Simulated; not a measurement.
The molecule OH, multiplicity 2 (the spin of the measured ground state).

D_e counts from the fitted minimum to each atom's lowest state at the same level, without counterpoise.

Frozen-core correlation.

Programs: an electronic-structure code (Gaussian basis) for Hartree–Fock, density functionals and correlated methods.

Task: What bond energy D_e does PBE/def2-TZVPP give?

Result: 457 kJ/mol

Task: Predict the bond energy D_e from CCSD(T)/aug-cc-pVQZ.

Result: 444 kJ/mol

Task: Predict the bond energy D_e from B3LYP/def2-TZVPP.

Result: 450 kJ/mol

The program is a code for electronic structure.
